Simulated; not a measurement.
in.yaml

```yaml
crystal:
  periodic: [false, false, false]
  atoms:
    - {symbol: C, position_ang: [0.002337, -0.001845, 0.840221]}
    - {symbol: C, position_ang: [0.001504, -0.017987, -0.390132]}
    - {symbol: Ge, position_ang: [0.049468, 0.041323, -2.332845]}
    - {symbol: H, position_ang: [-0.053309, -0.021491, 1.882757]}
basis:
  gaussian: {orbitals: cc-pVDZ}
magnetization: {spin_polarized: false, initial_magnetization: 1}
correlation: {method: fic_mrcisd_q, electrons: valence, active_space: {window: {electrons: 3, orbitals: 3}, states: [{multiplicity: 2, irrep: 12, weights: [1]}]}}
accuracy: high
```

```sh
$ dft run in.yaml --threads 1 --pin off --events-out ev --progress --plain --max-ram 2393MiB
```

**Question.** One thing in this input was set wrong on purpose, beside settings that are merely unusual. What is the gravest fault, and what does the program do?

**Answer.** Irrep not in the group. How the run ends: stopped by an error.
```
1173 factors; integrals over basis functions are off by at most 4.4e-9 eV
mean field evaluation 1: about -58544.1100 eV, gradient 2.4e1 eV
mean field evaluation 2: about -58544.1175 eV, gradient 2.4e1 eV
mean field evaluation 4: about -58546.7040 eV, gradient 3.2e0 eV
mean field evaluation 8: about -58546.7906 eV, gradient 8.2e-2 eV
mean field evaluation 16: about -58546.7907 eV, gradient 5.3e-4 eV
mean field evaluation 32: about -58546.7907 eV, gradient 2.6e-2 eV
mean field evaluation 64: about -58546.7905 eV, gradient 1.2e-2 eV
mean field evaluation 96: about -58546.7902 eV, gradient 2.6e-3 eV
mean field -58546.79074819 eV, -2151.5548755558 hartree, gradient 5.2e-8 eV, S^2 0.750000; 4 other end points of the search recorded, 0 dependent functions left out
reference -58546.79074819 eV, -2151.5548755558 hartree; 23, 22 occupied and 37, 38 virtual orbitals, 1173 factors
Error: the irrep 12 is not accepted for these orbitals, which take A, or 1 to 1
```

Timing: the calculation behind this (4 atoms in its input) lasted 9 s of wall time on one thread of Arm Neoverse V1. The host was shared, so the time is rough. The program was a development build.
